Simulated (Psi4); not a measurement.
# PH2 (SMILES [PH2]) at UHF/cc-pVDZ (density fitting with cc-pvqz-jkfit, sweep point 5)

What is the vertical ionisation energy of PH2 at UHF/cc-pVDZ (density fitting with cc-pvqz-jkfit, sweep point 5)? 

The results are computed with Psi4 1.11.

2 further runs of the same task are left out: 2 set aside as unsound or not needed. Runs told in other sessions of the task aren't counted.

### Step 1. Starting point

The species is PH2 (3 atoms), meant as a doublet with charge 0. As SMILES, `[PH2]`. The coordinates come from a PBE0-D4/def2-TZVP relaxation.

Bond lengths: P1–H2 1.424 Å, P1–H3 1.424 Å. Angles: H2–P1–H3 91.5°.

### Step 2. A single-point energy at UHF/cc-pVDZ (density fitting with cc-pvqz-jkfit, sweep point 5)

File input.dat:

```
memory 1600 mb

molecule system {
  0 2
  P      0.525730    -0.309370     0.258210
  H      0.114640     1.051490     0.176750
  H     -0.640370    -0.742120    -0.434970
  symmetry c1
}

set basis cc-pVDZ
set reference uhf
set puream true
set scf_type df
set df_basis_scf cc-pvqz-jkfit
set maxiter 100

energy_value, wavefunction = energy('hf', return_wfn=True)
```

Started as:

```
psi4 input.dat output.dat -n 1
```

output.dat:

```text
[...]
  Running in c1 symmetry.
[...]
  Nuclear repulsion =   11.408385682516982
[...]
  Multiplicity = 2
[...]
  Nalpha       = 9
  Nbeta        = 8
[...]
    Number of basis functions: 28
[...]
   @DF-UHF iter   1:  -341.85259972831005   -4.68536e-01   4.51977e-03 DIIS/ADIIS
[...]
   @DF-UHF iter   9:  -341.87202703401528   -1.71745e-08   4.43230e-07 DIIS
[...]
   @S^2 Observed:                7.639972456E-01
[...]
    Orbital Energies [Eh]
    ---------------------
    Alpha Occupied:
       1A    -79.960742     2A     -7.502934     3A     -5.407007
       4A     -5.393821     5A     -5.392027     6A     -0.855654
       7A     -0.518987     8A     -0.427649     9A     -0.373907
    Alpha Virtual:
      10A      0.166850    11A      0.173976    12A      0.452819
      13A      0.472783    14A      0.575476    15A      0.583898
      16A      0.621042    17A      0.629230    18A      0.633219
      19A      0.717821    20A      0.763018    21A      0.989231
      22A      1.160870    23A      1.602428    24A      1.630465
      25A      1.726349    26A      1.817379    27A      2.265303
[...]
  @DF-UHF Final Energy:  -341.87202703401528
   => Energetics <=
    Nuclear Repulsion Energy =             11.4083856825169825
    One-Electron Energy =                -495.4250419442091697
    Two-Electron Energy =                 142.1446292276768872
    Total Energy =                       -341.8720270340152751
  UHF NO Occupations:
  HONO-2 :    7  A 1.9993405
  HONO-1 :    8  A 1.9938460
  HONO-0 :    9  A 1.0000000
  LUNO+0 :   10  A 0.0061540
  LUNO+1 :   11  A 0.0006595
[...]
 Multipole Moments:
 ------------------------------------------------------------------------------------
     Multipole            Electronic (a.u.)      Nuclear  (a.u.)        Total (a.u.)
 ------------------------------------------------------------------------------------
 L = 1.  Multiply by 2.5417464519 to convert [e a0] to [Debye]
 Dipole X            :          1.3469985           -1.5940472           -0.2470486
 Dipole Y            :         -0.7155027            0.8467280            0.1312252
 Dipole Z            :          0.0000000           -0.0000000            0.0000000
 Magnitude           :                                                    0.2797375
[...]
```

Run time: 1.9 s. Hardware: 1 thread of AMD EPYC 7B13 (Zen 3), shared host; peak memory 0.24 GiB.

### Step 3. The singlet cation

File calc.in:

```
memory 1600 mb

molecule geom {
  1 1
  P      0.525730    -0.309370     0.258210
  H      0.114640     1.051490     0.176750
  H     -0.640370    -0.742120    -0.434970
  units angstrom
  symmetry c1
}

set basis cc-pVDZ
set puream true
set scf_type df
set df_basis_scf cc-pvqz-jkfit

E, wfn = energy('hf', return_wfn=True)
```

Started as:

```
psi4 -i calc.in -o calc.out -n 1
```

calc.out:

```text
[...]
  Running in c1 symmetry.
[...]
  Nuclear repulsion =   11.408385682516982
[...]
  Multiplicity = 1
[...]
  Nalpha       = 8
  Nbeta        = 8
[...]
    Number of basis functions: 28
[...]
   @DF-RHF iter   1:  -341.49739079196274   -1.13327e-01   6.46053e-03 DIIS/ADIIS
[...]
   @DF-RHF iter   7:  -341.52946225433755   -1.48560e-09   1.92333e-07 DIIS
[...]
    Orbital Energies [Eh]
    ---------------------
    Doubly Occupied:
       1A    -80.345370     2A     -7.879340     3A     -5.772282
       4A     -5.769219     5A     -5.768115     6A     -1.139853
       7A     -0.824795     8A     -0.729110
[...]
  @DF-RHF Final Energy:  -341.52946225433755
   => Energetics <=
    Nuclear Repulsion Energy =             11.4083856825169825
    One-Electron Energy =                -489.4195230161896006
    Two-Electron Energy =                 136.4816750793350479
    Total Energy =                       -341.5294622543375453
[...]
 Multipole Moments:
 ------------------------------------------------------------------------------------
     Multipole            Electronic (a.u.)      Nuclear  (a.u.)        Total (a.u.)
 ------------------------------------------------------------------------------------
 L = 1.  Multiply by 2.5417464519 to convert [e a0] to [Debye]
 Dipole X            :          1.1362968           -1.5940472           -0.4577503
 Dipole Y            :         -0.6035803            0.8467280            0.2431476
 Dipole Z            :          0.0000000           -0.0000000            0.0000000
 Magnitude           :                                                    0.5183205
[...]
```

Wall time 2 s (1 thread of AMD EPYC 7B13 (Zen 3), shared host); peak memory 0.24 GiB.

### Step 4. What came out

At UHF/cc-pVDZ (density fitting with cc-pvqz-jkfit, sweep point 5):

| quantity | value |
| --- | --- |
| doublet PH2: total energy | -341.87203 Eh |
| doublet PH2: dipole moment | 0.71 D |
| doublet PH2: HOMO energy (highest over α and β) | -10.17 eV |
| doublet PH2: LUMO energy (lowest over α and β) | 1.32 eV |
| doublet PH2: ⟨S²⟩ | 0.764 |
| singlet cation: total energy | -341.52946 Eh |
| singlet cation: HOMO energy | -19.84 eV |
| singlet cation: LUMO energy | -8.53 eV |
| singlet cation: HOMO–LUMO gap | 11.31 eV |
| vertical ionisation energy (to the singlet cation) | 9.322 eV |

In words: Removing an electron at fixed nuclei costs 9.32 eV (215 kcal/mol).
